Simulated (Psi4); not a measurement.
# HF/STO-3G run of AlH2SF (SMILES [F][AlH][SH])

What is the vertical singlet–triplet gap of AlH2SF at HF/STO-3G? 

The calculation is run with Psi4 1.11.

1 further run of the same task is left out (set aside as unsound or not needed).

### 1 The molecule

AlH2SF has 5 atoms, charge 0, and is taken as a singlet. As SMILES, `[F][AlH][SH]`. The shape is that of a PBE0-D4/def2-TZVP optimisation. This is one conformer, not always the lowest.

Bond lengths: F1–Al2 1.645 Å, Al2–S3 2.169 Å, Al2–H4 1.569 Å, S3–H5 1.345 Å. Angles: F1–Al2–S3 116.3°, F1–Al2–H4 119.8°, S3–Al2–H4 123.9°, Al2–S3–H5 91.6°.

### 2 A single-point energy at HF/STO-3G

The input, calc.py:

```python
import psi4

psi4.set_memory('1600 MB')
psi4.set_num_threads(1)
psi4.set_output_file('output.dat', False)

m = psi4.geometry("""
0 1
F
Al 1 1.64543
S 2 2.16865 1 116.33657
H 2 1.569465 1 119.79481 3 -179.99841
H 3 1.345303 2 91.63141 4 -0.05407
units angstrom
symmetry c1
no_reorient
no_com
""")

psi4.set_options({
    'basis': 'STO-3G',
    'reference': 'rhf',
    'puream': True,
    'e_convergence': 1e-09,
    'd_convergence': 1e-08,
    'scf_type': 'pk',
})

result, w = psi4.energy('hf', molecule=m, return_wfn=True)
psi4.oeprop(w, 'QUADRUPOLE', 'MULLIKEN_CHARGES', 'WIBERG_LOWDIN_INDICES', title='HF')
print('E =', round(result, 9))
for k, v in sorted(psi4.core.scalar_variables().items()):
    print(f'{k:45s} {v:18.10f}')
```

Run with:

```
python calc.py
```

output.dat:

```text
[...]
  Running in c1 symmetry.
[...]
  Nuclear repulsion =  130.763163134140797
[...]
  Multiplicity = 1
[...]
  Nalpha       = 20
  Nbeta        = 20
[...]
    Number of basis functions: 25
[...]
   @RHF iter   1:  -731.34799094818356   -1.96172e+00   1.31925e-02 ADIIS/DIIS
[...]
   @RHF iter  10:  -731.45780287987134   -1.02318e-12   4.01278e-09 DIIS
[...]
    Orbital Energies [Eh]
    ---------------------
    Doubly Occupied:
       1A    -90.659020     2A    -57.824698     3A    -25.769775
       4A     -8.575315     5A     -6.207045     6A     -6.205322
       7A     -6.202616     8A     -4.757523     9A     -2.986513
      10A     -2.985243    11A     -2.984378    12A     -1.380087
      13A     -0.851748    14A     -0.502215    15A     -0.443845
      16A     -0.401134    17A     -0.399760    18A     -0.382505
      19A     -0.288976    20A     -0.253430
[...]
  @RHF Final Energy:  -731.45780287987134
   => Energetics <=
    Nuclear Repulsion Energy =            130.7631631341407967
    One-Electron Energy =               -1284.3196347279692873
    Two-Electron Energy =                 422.0986687139571245
    Total Energy =                       -731.4578028798714513
[...]
 Multipole Moments:
 ------------------------------------------------------------------------------------
     Multipole            Electronic (a.u.)      Nuclear  (a.u.)        Total (a.u.)
 ------------------------------------------------------------------------------------
 L = 1.  Multiply by 2.5417464519 to convert [e a0] to [Debye]
 Dipole X            :         -0.0009122            0.0011172            0.0002051
 Dipole Y            :          0.5786165           -0.0456184            0.5329981
 Dipole Z            :         -4.0273311            4.3554477            0.3281166
 Magnitude           :                                                    0.6258974
 L = 2.  Multiply by 1.3450342976 to convert [e a0^2] to [Debye ang]
 Quadrupole XX       :        -17.3893055            0.0000053          -17.3893002
 Quadrupole XY       :          0.0028795           -0.0029405           -0.0000610
[...]
  Mulliken Charges: (a.u.)
   Center  Symbol    Alpha    Beta     Spin     Total
       1     F     4.68811  4.68811  0.00000 -0.37623
       2    AL     6.05457  6.05457  0.00000  0.89086
       3     S     8.09539  8.09539  0.00000 -0.19078
       4     H     0.62986  0.62986  0.00000 -0.25972
       5     H     0.53207  0.53207  0.00000 -0.06414
   Total alpha = 20.00000, Total beta = 20.00000, Total charge = -0.00000
  Wiberg Bond Indices using Orthogonal Lowdin Orbitals:
[...]
```

The script printed:

```text
E = -731.45780288
CURRENT ENERGY                                   -731.4578028799
CURRENT REFERENCE ENERGY                         -731.4578028799
DD SOLVATION ENERGY                                 0.0000000000
HF KINETIC ENERGY                                 723.0754101929
HF POTENTIAL ENERGY                             -1454.5332130728
HF TOTAL ENERGY                                  -731.4578028799
HF VIRIAL RATIO                                     2.0115926950
NUCLEAR REPULSION ENERGY                          130.7631631341
ONE-ELECTRON ENERGY                             -1284.3196347280
PCM POLARIZATION ENERGY                             0.0000000000
PE ENERGY                                           0.0000000000
SCF ITERATION ENERGY                             -731.4578028799
SCF ITERATIONS                                     10.0000000000
SCF TOTAL ENERGY                                 -731.4578028799
TWO-ELECTRON ENERGY                               422.0986687140
```

It took 1.1 s on 1 thread of AMD EPYC 9R45 (Zen 5), shared host; peak memory 0.18 GiB.

### 3 The triplet: energy and forces at UHF/STO-3G

The input, input.json:

```json
{
  "schema_name": "qcschema_input",
  "schema_version": 1,
  "molecule": {
    "schema_name": "qcschema_molecule",
    "schema_version": 2,
    "symbols": ["F", "Al", "S", "H", "H"],
    "geometry": [-2.27428539, -2.90224138, 1.65823467, -0.97113026, -0.58411435, 0.04686521, 2.9028083, 0.34506399, 1.00816889, -2.53431171, 0.81333812, -2.05073079, 2.97121639, 2.1886808, -0.74096161],
    "molecular_charge": 0,
    "molecular_multiplicity": 3,
    "fix_symmetry": "c1",
    "fix_com": true,
    "fix_orientation": true
  },
  "driver": "gradient",
  "model": {
    "method": "scf",
    "basis": "STO-3G"
  },
  "keywords": {
    "reference": "uhf",
    "puream": true,
    "e_convergence": 1e-09,
    "d_convergence": 1e-08,
    "scf_type": "pk",
    "maxiter": 200
  }
}
```

Run with:

```
psi4 --qcschema input.json -n 1 --memory 1600MB
```

stdout:

```text
[...]
  Running in c1 symmetry.
[...]
  Nuclear repulsion =  130.763162136723480
[...]
  Multiplicity = 3
[...]
  Nalpha       = 21
  Nbeta        = 19
[...]
    Number of basis functions: 25
[...]
   @UHF iter   1:  -731.11453608542888   -1.72827e+00   9.33105e-03 ADIIS/DIIS
[...]
   @UHF iter  19:  -731.18764879290484   -5.34328e-12   9.04822e-09 DIIS
[...]
   @S^2 Observed:                2.033675847E+00
[...]
    Orbital Energies [Eh]
    ---------------------
    Alpha Occupied:
       1A    -90.920349     2A    -57.601881     3A    -25.650952
       4A     -8.817551     5A     -6.466408     6A     -6.444746
       7A     -6.441396     8A     -4.572622     9A     -2.827204
      10A     -2.797491    11A     -2.795208    12A     -1.273714
      13A     -1.032172    14A     -0.573582    15A     -0.496624
      16A     -0.490548    17A     -0.362336    18A     -0.328202
      19A     -0.297005    20A     -0.264268    21A      0.040560
    Alpha Virtual:
      22A      0.362421    23A      0.390531    24A      0.715903
      25A      0.784206
[...]
  @UHF Final Energy:  -731.18764879290484
   => Energetics <=
    Nuclear Repulsion Energy =            130.7631621367234800
    One-Electron Energy =               -1283.9368737775130285
    Two-Electron Energy =                 421.9860628478847957
    Total Energy =                       -731.1876487929048380
  UHF NO Occupations:
  HONO-2 :   19  A 1.9863902
  HONO-1 :   20  A 1.0000000
[...]
 Multipole Moments:
 ------------------------------------------------------------------------------------
     Multipole            Electronic (a.u.)      Nuclear  (a.u.)        Total (a.u.)
 ------------------------------------------------------------------------------------
 L = 1.  Multiply by 2.5417464519 to convert [e a0] to [Debye]
 Dipole X            :        -11.5254384           13.7885756            2.2631372
 Dipole Y            :         26.3154386          -25.1906162            1.1248224
 Dipole Z            :        -28.8711397           28.8723696            0.0012299
 Magnitude           :                                                    2.5272548
[...]
  -Total Gradient:
     Atom            X                  Y                   Z
    ------   -----------------  -----------------  -----------------
       1       -0.003057687573     0.016732727658    -0.017712276857
       2        0.087127577025    -0.011106658711     0.052816674468
       3       -0.042188574142    -0.015717508341    -0.005166151356
       4       -0.035761672424     0.010198164505    -0.027120040936
       5       -0.006119642899    -0.000106725107    -0.002818205322
[...]
```

The result, in JSON:

```text
{
 "driver": "gradient",
 "model": {
  "method": "scf",
  "basis": "STO-3G"
 },
 "success": true,
 "return_result": [-0.003057687572543155, 0.01673272765776998, -0.01771227685717279, 0.08712757702464768, -0.011106658711261819, 0.05281667446761995, -0.04218857414229786, -0.015717508341482583, -0.005166151356374465, -0.035761672424216295, 0.010198164504652801, -0.027120040936392614, -0.006119642899169196, -0.00010672510676901226, -0.002818205322194206],
 "properties": {
  "calcinfo_nbasis": 25,
  "calcinfo_nmo": 25,
  "calcinfo_nalpha": 21,
  "calcinfo_nbeta": 19,
  "calcinfo_natom": 5,
  "nuclear_repulsion_energy": 130.76316213672348,
  "return_energy": -731.1876487929048,
  "return_gradient": [-0.003057687572543155, 0.01673272765776998, -0.01771227685717279, 0.08712757702464768, -0.011106658711261819, 0.05281667446761995, -0.04218857414229786, -0.015717508341482583, -0.005166151356374465, -0.035761672424216295, 0.010198164504652801, -0.027120040936392614, -0.006119642899169196, -0.00010672510676901226, -0.002818205322194206],
  "scf_one_electron_energy": -1283.936873777513,
  "scf_two_electron_energy": 421.9860628478848,
  "scf_dipole_moment": [2.2631372205531974, 1.1248224086114185, 0.0012298594695181464],
  "scf_total_energy": -731.1876487929048,
  "scf_total_gradient": [-0.003057687572543155, 0.01673272765776998, -0.01771227685717279, 0.08712757702464768, -0.011106658711261819, 0.05281667446761995, -0.04218857414229786, -0.015717508341482583, -0.005166151356374465, -0.035761672424216295, 0.010198164504652801, -0.027120040936392614, -0.006119642899169196, -0.00010672510676901226, -0.002818205322194206],
  "scf_iterations": 19
 }
}
```

It took 1.2 s on 1 thread of AMD EPYC 9R45 (Zen 5), shared host; peak memory 0.18 GiB.

### 4 Results

At HF/STO-3G:

```
                                        quantity          value
                           singlet: total energy  -731.45780 Eh
                          singlet: dipole moment         1.59 D
                            singlet: HOMO energy       -6.90 eV
                            singlet: LUMO energy        9.02 eV
                          singlet: HOMO–LUMO gap       15.92 eV
                           triplet: total energy  -731.18765 Eh
                          triplet: dipole moment         6.42 D
                                   triplet: ⟨S²⟩          2.034
               triplet: largest force on an atom     5.270 eV/Å
vertical energy of the triplet above the singlet       7.351 eV
```

In words: At this shape the triplet lies 7.35 eV (709 kJ/mol) above the singlet. In a minimal basis such a difference can be off by several eV, whatever the method. Mulliken charges (singlet) run from -0.38 on F1 to +0.89 on Al2; they depend strongly on the basis.
